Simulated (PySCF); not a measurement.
Telling isomers of C4H6O apart by NMR

Theoretical values (PySCF): shieldings: GIAO PBE0/pcSseg-1, B3LYP/pcJ-1 coupling constants (spin–dipole term left out of most H,H and C,H couplings), geometry: PBE0-D3(BJ)/def2-SVP. Non-relativistic Hamiltonian, one averaged value for each set of equivalent atoms, one conformer, no solvent model.

Referencing at the same level of theory: ¹H and ¹³C against TMS. Multiplet labels drop J under 1 Hz and among equivalent protons, and merge close values. Unscaled 3J(H,H) run several per cent high. Vicinal couplings that depend on rotamer populations or ring flexing (ring, CH–CH, X–H and H–F types) are those of the one conformer. Shifts are as computed. Against solution values, carbons near 30 ppm lie about +2 ppm off and those near 130 ppm about +5 ppm. Of 1211 compounds with measured shifts, 218 miss one by over three times the rms of a fit or turn the order of signals round; such compounds aren't used in these exercises.

(1) Tabulate the signals of `O=C1CCC1`, `C=C[C@@H]1CO1` and their relative energies.

(2) What is the quickest way to tell O=C1CCC1 from C=C[C@@H]1CO1?

Answers

(1) 
| SMILES | carbon types | δC | δH | E rel. (kcal/mol) |
| --- | --- | --- | --- | --- |
| O=C1CCC1 | 1×C 3×CH2 | 209.4, 48.9, 11.4 | 2.96 (m, 4H), 1.78 (m, 2H) | 0.0 |
| C=C[C@@H]1CO1 | 2×CH 2×CH2 | 148.7, 125.5, 52.3, 47.2 | 5.76 (m, 1H), 5.61 (m, 1H), 5.53 (m, 1H), 2.84 (m, 1H), 2.73 (dd, 1H), 2.35 (dd, 1H) | 27.5 |

Energies are electronic energies at PBE0/pcSseg-1 on these geometries, without zero-point or thermal terms, each for the one conformer computed, which needn't be the lowest.

(2) Count the carbon signals: 3 against 4. The first has a ketone carbonyl carbon (C) at 209.4 ppm, the second an alkene CH at 148.7 ppm. In the proton spectra the most deshielded non-exchanging signals are 2.96 (m, 4H) and 5.76 (m, 1H).

Wall times with 11 atoms in the input: PBE0/pcSseg-1 NMR shielding (2 runs), 5.9 to 7.2 s each; B3LYP/pcJ-1 indirect spin-spin coupling (2 runs), 11 to 12 s each. They ran on one thread of Arm Neoverse V2 (where recorded). The times give a sense of scale, and aren't a controlled comparison. Some hosts were shared, so the times are rough.
